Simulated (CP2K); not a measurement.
**CH4Al (SMILES [CH3][AlH]) at GFN2-xTB**

What is the vertical ionisation energy of CH4Al at GFN2-xTB? 

The results are computed with CP2K 2026.2.

5 further runs of the same task are left out: 4 that didn't finish, 1 set aside as unsound or not needed.

### 1 The molecule

The species is CH4Al (6 atoms), meant as a doublet with charge 0. As SMILES, `[CH3][AlH]`. The shape comes from GFN2-xTB, which is rough for such elements, and wasn't checked as a minimum.

Bond lengths: C1–Al2 2.009 Å, C1–H3 1.096 Å, C1–H4 1.098 Å, C1–H5 1.097 Å, Al2–H6 1.593 Å. Angles: C1–Al2–H6 122.8°, Al2–C1–H3 113.1°, Al2–C1–H4 111.6°, Al2–C1–H5 111.9°, H3–C1–H4 106.6°, H3–C1–H5 106.7°, H4–C1–H5 106.5°.

### 2 A single-point energy at GFN2-xTB

File molecule.xyz:

```xyz
6

C     -0.174190    -0.353860    -0.510060
Al     0.954250     0.777320     0.707540
H     -1.178100    -0.543370    -0.113100
H      0.282450    -1.335830    -0.688470
H     -0.307320     0.111590    -1.494390
H      0.422910     1.344150     2.098480
```

File molecule.inp:

```
&GLOBAL
    PROJECT_NAME molecule
    RUN_TYPE ENERGY
    PRINT_LEVEL MEDIUM
&END GLOBAL

&FORCE_EVAL
    METHOD Quickstep
    &DFT
        MULTIPLICITY 2
        UKS T
        ! Quickstep
        &QS
            METHOD XTB
            EPS_DEFAULT 1.0E-10
            &XTB
                GFN_TYPE TBLITE
                &TBLITE
                    METHOD GFN2
                &END TBLITE
                CHECK_ATOMIC_CHARGES F
            &END XTB
        &END QS
        &POISSON
            PERIODIC NONE
            POISSON_SOLVER ANALYTIC
        &END POISSON
        &SCF
            SCF_GUESS ATOMIC
            EPS_SCF 1.0E-06
            MAX_SCF 150
            ADDED_MOS 4
            &DIAGONALIZATION
                ALGORITHM STANDARD
            &END DIAGONALIZATION
            &MIXING
                METHOD DIRECT_P_MIXING
                ALPHA 0.4
            &END MIXING
        &END SCF
        ! extra output
        &PRINT
            &MOMENTS
                PERIODIC F
                REFERENCE COM
                MAX_MOMENT 1
            &END MOMENTS
            &MO ON
                ENERGIES T
                OCCUPATION_NUMBERS T
                NDIGITS 6
                &EACH
                    QS_SCF 0
                &END EACH
                ADD_LAST NUMERIC
            &END MO
            &HIRSHFELD OFF
            &END HIRSHFELD
        &END PRINT
    &END DFT
    &SUBSYS
        ! box in angstrom
        &CELL
            ABC 18.1 18.7 19.6
            PERIODIC NONE
        &END CELL
        &TOPOLOGY
            COORD_FILE_NAME molecule.xyz
            COORD_FILE_FORMAT XYZ
            &CENTER_COORDINATES
            &END CENTER_COORDINATES
        &END TOPOLOGY
    &END SUBSYS
&END FORCE_EVAL
```

Started as:

```console
$ OMP_NUM_THREADS=1 cp2k.psmp -i molecule.inp > molecule.out 2>&1
```

The program printed:

```text
CP2K| version string:                                       CP2K version 2026.2
[...]
 GLOBAL| Method name                                                        CP2K
[...]
 GLOBAL| Run type                                                         ENERGY
[...]
                             - Atoms:                                          6
[...]
                             - Spherical basis functions:                     17
[...]
 Number of electrons:                                                          6
[...]
  *** SCF run converged in    15 steps ***
[...]
  Fermi energy:                                                -0.28674254614736
[...]
 TB_DIPOLE| Moment [Debye]          0.75844031      -0.26194128      -1.00634537
 TB_DIPOLE| Derivative [a.u.]       0.00000000       0.00000000       0.00000000
[...]
 ENERGY| Total FORCE_EVAL ( QS ) energy [hartree]             -5.160866633402771
[...]
```

Run time: 0.5 s. Hardware: 1 thread of Arm Neoverse N1, shared host; peak memory 0.14 GiB.

### 3 The singlet cation

molecule.xyz is that of step 2.

File run.inp:

```
&GLOBAL
   PROJECT_NAME run
   RUN_TYPE ENERGY
   PRINT_LEVEL MEDIUM
&END GLOBAL

&FORCE_EVAL
   METHOD QS
   &DFT
      CHARGE 1
      &QS
         METHOD XTB
         EPS_DEFAULT 1.0E-10
         &XTB
            GFN_TYPE TBLITE
            &TBLITE
               METHOD GFN2
            &END TBLITE
            CHECK_ATOMIC_CHARGES F
         &END XTB
      &END QS
      &POISSON
         PERIODIC NONE
         POISSON_SOLVER ANALYTIC
      &END POISSON
      &SCF
         SCF_GUESS ATOMIC
         EPS_SCF 1.0E-06
         MAX_SCF 150
         ADDED_MOS 2
         &DIAGONALIZATION
            ALGORITHM STANDARD
         &END DIAGONALIZATION
         &MIXING
            METHOD DIRECT_P_MIXING
            ALPHA 0.4
         &END MIXING
         &SMEAR ON
            METHOD FERMI_DIRAC
            ELECTRONIC_TEMPERATURE [K] 300
         &END SMEAR
      &END SCF
      &PRINT
         &MOMENTS
            PERIODIC F
            REFERENCE COM
            MAX_MOMENT 1
         &END MOMENTS
         &MO ON
            ENERGIES T
            OCCUPATION_NUMBERS T
            NDIGITS 6
            &EACH
               QS_SCF 0
            &END EACH
            ADD_LAST NUMERIC
         &END MO
         &HIRSHFELD OFF
         &END HIRSHFELD
      &END PRINT
   &END DFT
   &SUBSYS
      &CELL
         ABC 18.1 18.7 19.6
         PERIODIC NONE
      &END CELL
      &TOPOLOGY
         COORD_FILE_NAME molecule.xyz
         COORD_FILE_FORMAT XYZ
         &CENTER_COORDINATES
         &END CENTER_COORDINATES
      &END TOPOLOGY
   &END SUBSYS
&END FORCE_EVAL
```

Started as:

```console
$ OMP_NUM_THREADS=1 cp2k.psmp run.inp > run.out
```

The program printed:

```text
CP2K| version string:                                       CP2K version 2026.2
[...]
 GLOBAL| Method name                                                        CP2K
[...]
 GLOBAL| Run type                                                         ENERGY
[...]
                             - Atoms:                                          6
[...]
                             - Spherical basis functions:                     17
[...]
 Number of electrons:                                                         10
[...]
  *** SCF run converged in    27 steps ***
[...]
  Fermi energy:                                                -0.60445811039465
[...]
 TB_DIPOLE| Moment [Debye]         -0.20040702      -0.15616900      -0.13022096
 TB_DIPOLE| Derivative [a.u.]       0.00000000       0.00000000       0.00000000
[...]
 ENERGY| Total FORCE_EVAL ( QS ) energy [hartree]             -4.723834141332876
[...]
```

It took 0.49 s on 1 thread of Arm Neoverse N1, shared host; peak memory 0.14 GiB.

### 4 What came out

Level: GFN2-xTB.

| quantity | value |
| --- | --- |
| doublet CH4Al: total energy | -5.16087 Eh |
| doublet CH4Al: dipole moment (from atomic charges alone) | 1.29 D |
| doublet CH4Al: HOMO energy (highest over α and β) | -8.06 eV |
| doublet CH4Al: LUMO energy (lowest over α and β) | -7.54 eV |
| singlet cation: total energy | -4.72383 Eh |
| singlet cation: HOMO energy | -17.20 eV |
| singlet cation: LUMO energy | -15.69 eV |
| singlet cation: HOMO–LUMO gap | 1.51 eV |
| vertical ionisation energy (to the singlet cation) | 11.892 eV |

**Reading.** Removing an electron at fixed nuclei costs 11.89 eV (274 kcal/mol). Only the singlet of the ionised species was computed; a triplet could lie lower. No empirical shift is applied, and without it xTB methods put this difference several eV too high. The dipole (doublet CH4Al) comes from point charges on the atoms alone, without atomic dipoles, so it is partial.
